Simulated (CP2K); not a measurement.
**PM6 run of C4H10N+ (SMILES [NH3+]CC1CC1)**

What is the energy change on altering one bond length of C4H10N+ at PM6? 

Program for the calculation: CP2K 2026.2.

2 further runs of the same task are left out: 2 set aside as unsound or not needed.

### 1 The structure to begin with

The species is C4H10N+ (15 atoms), meant as a singlet with charge +1. As SMILES, `[NH3+]CC1CC1`. Geometry: relaxed at GFN2-xTB. This is one conformer, not always the lowest.

Bond lengths: N1–C2 1.506 Å, C2–C3 1.503 Å, C3–C4 1.503 Å, C3–C5 1.506 Å, C4–C5 1.494 Å, N1–H6 1.027 Å, N1–H7 1.028 Å, N1–H8 1.030 Å, C2–H9 1.091 Å, C2–H10 1.091 Å, C3–H11 1.082 Å, C4–H12 1.078 Å, C4–H13 1.077 Å, C5–H14 1.078 Å, C5–H15 1.080 Å. Some angles: N1–C2–C3 109.3°, C2–C3–C4 119.1°, C2–C3–C5 118.2°, C4–C3–C5 59.5°, C3–C4–C5 60.3°, C3–C5–C4 60.1°, N1–C2–H9 108.1°, N1–C2–H10 108.3°, C3–C2–H9 110.4°, C3–C2–H10 111.7°.

### 2 Energy and gradient at PM6

Input file qs.inp:

```
&global
    project qs
    run_type ENERGY_FORCE
    print_level MEDIUM
&end global
&force_eval
    method Quickstep
    &dft
        charge 1
        multiplicity 1
        &qs
            method PM6
            eps_default 1.0E-10
            &se
                &coulomb
                    cutoff [angstrom] 50
                    rc_range [angstrom] 0
                &end coulomb
                &exchange
                    cutoff [angstrom] 50
                    rc_range [angstrom] 0
                &end exchange
            &end se
        &end qs
        &poisson
            periodic NONE
            poisson_solver ANALYTIC
        &end poisson
        # self-consistent field
        &scf
            scf_guess ATOMIC
            eps_scf 1.0E-07
            max_scf 150
            &diagonalization
                algorithm STANDARD
            &end diagonalization
            &mixing
                method DIRECT_P_MIXING
                alpha 0.4
            &end mixing
        &end scf
        # extra output
        &print
            &moments
                periodic F
                reference COM
                max_moment 1
            &end moments
            &mo ON
                energies T
                occupation_numbers T
                ndigits 6
                &each
                    qs_scf 0
                &end each
                add_last NUMERIC
            &end mo
            &hirshfeld OFF
            &end hirshfeld
        &end print
    &end dft
    # structure
    &subsys
        # box in angstrom
        &cell
            abc [angstrom] 10.9 12.8 11
            periodic NONE
        &end cell
        &coord
            N      4.895435     8.108600     5.649110
            C      5.938615     7.091680     6.031800
            C      5.988975     6.014090     4.985440
            C      6.247165     4.595200     5.407780
            C      4.880395     4.995670     4.958210
            H      4.768415     8.820350     6.379080
            H      5.165115     8.574890     4.773370
            H      4.002945     7.620680     5.487620
            H      5.661895     6.670350     6.999160
            H      6.897055     7.603720     6.128910
            H      6.407105     6.328480     4.038140
            H      6.406905     4.397880     6.455790
            H      6.846635     3.979650     4.758030
            H      4.530815     4.644550     4.000840
            H      4.103525     5.057050     5.706330
        &end coord
    &end subsys
    &print
        &forces ON
        &end forces
    &end print
&end force_eval
```

Run with:

```sh
$ OMP_NUM_THREADS=1 cp2k.psmp -i qs.inp > qs.out 2>&1
```

What it wrote:

```text
CP2K| version string:                                       CP2K version 2026.2
[...]
 GLOBAL| Method name                                                        CP2K
[...]
 GLOBAL| Run type                                                   ENERGY_FORCE
[...]
                             - Atoms:                                         15
[...]
                             - Spherical basis functions:                     30
[...]
 Number of electrons:                                                         30
[...]
     1 P_Mix/Diag. 0.40E+00    0.0     0.77431615       -19.6153076148 -1.96E+01
[...]
    21 DIIS/Diag.  0.35E-07    0.0     0.00000007       -29.3431804325  4.26E-14
  *** SCF run converged in    21 steps ***
  Core-core repulsion energy [eV]:                           2613.56135550991576
  Core Hamiltonian energy [eV]:                             -1257.27606787255331
  Two-electron integral energy [eV]:                        -4309.50766791594015
  Electronic energy [eV]:                                   -3412.02990183052316
  Total energy [eV]:                                         -798.46854632060740
  Atomic reference energy [eV]:                               805.36301643689160
  Heat of formation [kcal/mol]:                               158.99027048894018
[...]
 SE_DIPOLE| Moment [Debye]          2.33624553      -6.94404771      -1.11983266
 SE_DIPOLE| Derivative [a.u.]       0.00000000       0.00000000       0.00000000
 ENERGY| Total FORCE_EVAL ( QS ) energy [hartree]            -29.343180432487458
 FORCES| Atomic forces [hartree/bohr]
 FORCES|   Atom     x               y               z               |f|
 FORCES|      1 -9.01081415E-03  6.18267902E-03 -6.22304536E-03   1.25756346E-02
 FORCES|      2  3.55713926E-03 -3.71809831E-03 -2.91345093E-03   5.91317944E-03
 FORCES|      3  3.24703973E-03  1.92402290E-02 -4.97368231E-03   2.01362160E-02
 FORCES|      4  6.74488179E-03 -8.48503377E-03  7.16787540E-03   1.29949092E-02
 FORCES|      5 -1.36669310E-02 -3.81501682E-03  6.30016411E-04   1.42033896E-02
 FORCES|      6 -1.52629911E-03  3.06869342E-03  2.07907756E-03   4.00861968E-03
 FORCES|      7 -1.15977210E-03  4.26324843E-03 -4.11639316E-03   6.03862991E-03
 FORCES|      8 -7.02657999E-03  1.76784318E-03 -1.30265842E-03   7.36172635E-03
 FORCES|      9  4.12868176E-04 -5.74471084E-03  1.68050685E-02   1.77646415E-02
 FORCES|     10  1.57415096E-02  3.57059631E-03  3.51858163E-03   1.65204328E-02
 FORCES|     11  6.00435628E-03  5.08795530E-03 -9.21148185E-03   1.21157328E-02
 FORCES|     12  4.76697664E-03 -6.81145720E-03  6.90913290E-03   1.08100015E-02
 FORCES|     13  7.82903605E-03 -8.22211141E-03 -2.28259389E-03   1.15804644E-02
[...]
```

Run time: 0.42 s. Hardware: 1 thread of Arm Neoverse N1, shared host; peak memory 0.14 GiB.

### 3 The distorted shape

Input file calc.inp:

```
&GLOBAL
 PROJECT_NAME calc
 RUN_TYPE ENERGY_FORCE
 PRINT_LEVEL MEDIUM
&END GLOBAL
&FORCE_EVAL
 METHOD Quickstep
 &DFT
  CHARGE 1
  MULTIPLICITY 1
  &QS
   METHOD PM6
   EPS_DEFAULT 1.0E-10
   &SE
    &COULOMB
     CUTOFF [angstrom] 50
     RC_RANGE [angstrom] 0
    &END COULOMB
    &EXCHANGE
     CUTOFF [angstrom] 50
     RC_RANGE [angstrom] 0
    &END EXCHANGE
   &END SE
  &END QS
  &POISSON
   PERIODIC NONE
   POISSON_SOLVER ANALYTIC
  &END POISSON
  &SCF
   SCF_GUESS ATOMIC
   EPS_SCF 1.0E-07
   MAX_SCF 150
   &DIAGONALIZATION
    ALGORITHM STANDARD
   &END DIAGONALIZATION
   &MIXING
    METHOD DIRECT_P_MIXING
    ALPHA 0.4
   &END MIXING
  &END SCF
  &PRINT
   &MOMENTS
    PERIODIC F
    REFERENCE COM
    MAX_MOMENT 1
   &END MOMENTS
   &MO ON
    ENERGIES T
    OCCUPATION_NUMBERS T
    NDIGITS 6
    &EACH
     QS_SCF 0
    &END EACH
    ADD_LAST NUMERIC
   &END MO
   &HIRSHFELD OFF
   &END HIRSHFELD
  &END PRINT
 &END DFT
 &SUBSYS
  &CELL
   ABC [angstrom] 10.8 12.8 11
   PERIODIC NONE
  &END CELL
  &COORD
   N      4.870645     8.108600     5.649110
   C      5.913825     7.091680     6.031800
   C      5.964185     6.014090     4.985440
   C      6.222375     4.595200     5.407780
   C      4.855605     4.995670     4.958210
   H      4.743625     8.820350     6.379080
   H      5.140325     8.574890     4.773370
   H      3.978155     7.620680     5.487620
   H      5.637105     6.670350     6.999160
   H      6.776442     7.552527     6.119201
   H      6.382315     6.328480     4.038140
   H      6.382115     4.397880     6.455790
   H      6.821845     3.979650     4.758030
   H      4.506025     4.644550     4.000840
   H      4.078735     5.057050     5.706330
  &END COORD
 &END SUBSYS
 &PRINT
  &FORCES ON
  &END FORCES
 &END PRINT
&END FORCE_EVAL
```

Run with:

```sh
$ OMP_NUM_THREADS=1 cp2k.psmp -i calc.inp > calc.out 2>&1
```

What it wrote:

```text
CP2K| version string:                                       CP2K version 2026.2
[...]
 GLOBAL| Method name                                                        CP2K
[...]
 GLOBAL| Run type                                                   ENERGY_FORCE
[...]
                             - Atoms:                                         15
[...]
                             - Spherical basis functions:                     30
[...]
 Number of electrons:                                                         30
[...]
     1 P_Mix/Diag. 0.40E+00    0.0     0.77430640       -19.5504122311 -1.96E+01
[...]
    21 DIIS/Diag.  0.36E-07    0.0     0.00000007       -29.3336585239  1.71E-13
  *** SCF run converged in    21 steps ***
  Core-core repulsion energy [eV]:                           2620.81411078244582
  Core Hamiltonian energy [eV]:                             -1258.01208972503218
  Two-electron integral energy [eV]:                        -4322.02292613889313
  Electronic energy [eV]:                                   -3419.02355279447875
  Total energy [eV]:                                         -798.20944201203270
  Atomic reference energy [eV]:                               805.36301643689160
  Heat of formation [kcal/mol]:                               164.96535826368458
[...]
 SE_DIPOLE| Moment [Debye]          2.47469312      -6.84498275      -1.09952636
 SE_DIPOLE| Derivative [a.u.]       0.00000000       0.00000000       0.00000000
 ENERGY| Total FORCE_EVAL ( QS ) energy [hartree]            -29.333658523938340
 FORCES| Atomic forces [hartree/bohr]
 FORCES|   Atom     x               y               z               |f|
 FORCES|      1 -1.49429313E-02  7.79891871E-03 -7.55933048E-03   1.84731645E-02
 FORCES|      2 -4.10652273E-02 -2.80461293E-02 -7.23723863E-03   5.02525212E-02
 FORCES|      3  7.62038990E-04  1.48286803E-02 -7.97604531E-03   1.68549032E-02
 FORCES|      4  6.60044101E-03 -8.55303280E-03  7.21316822E-03   1.29903806E-02
 FORCES|      5 -1.35771441E-02 -3.94050776E-03  5.83940108E-04   1.41494674E-02
 FORCES|      6 -1.58436840E-03  3.33692941E-03  2.21557407E-03   4.30744583E-03
 FORCES|      7 -1.07358868E-03  4.46187034E-03 -4.34120876E-03   6.31719662E-03
 FORCES|      8 -7.30472187E-03  1.99405138E-03 -1.41178403E-03   7.70248899E-03
 FORCES|      9 -2.12038366E-03 -7.79854655E-03  1.86798108E-02   2.03531002E-02
 FORCES|     10  7.14239542E-02  3.22502913E-02  1.07061884E-02   7.90954170E-02
 FORCES|     11  6.14341040E-03  5.15171914E-03 -9.35345040E-03   1.23194454E-02
 FORCES|     12  4.80930911E-03 -6.83860608E-03  6.94088912E-03   1.08660908E-02
 FORCES|     13  7.90315811E-03 -8.23429654E-03 -2.31852436E-03   1.16464202E-02
[...]
```

Run time: 0.42 s. Hardware: 1 thread of Arm Neoverse N1, shared host; peak memory 0.14 GiB.

### 4 Summary of results

At PM6:

| quantity | value |
| --- | --- |
| first shape: total energy | -29.34318 Eh |
| first shape: HOMO energy | -15.79 eV |
| first shape: heat of formation at this unrelaxed shape | 159.0 kcal/mol |
| first shape: largest force on an atom | 1.035 eV/Å |
| distorted shape: total energy | -29.33366 Eh |
| distorted shape: HOMO energy | -15.83 eV |
| distorted shape: heat of formation at this unrelaxed shape | 165.0 kcal/mol |
| distorted shape: largest force on an atom | 4.067 eV/Å |
| energy change with the C2–H10 bond shortened from 1.091 to 0.982 Å | 0.259 eV |

With the C2–H10 bond shortened from 1.091 to 0.982 Å the energy rises by 0.26 eV (6.0 kcal/mol). The first shape isn't relaxed at this level, so the change isn't measured from a minimum. The largest force (first shape) is 1.04 eV/Å: the shape isn't a stationary point for this species at this level.
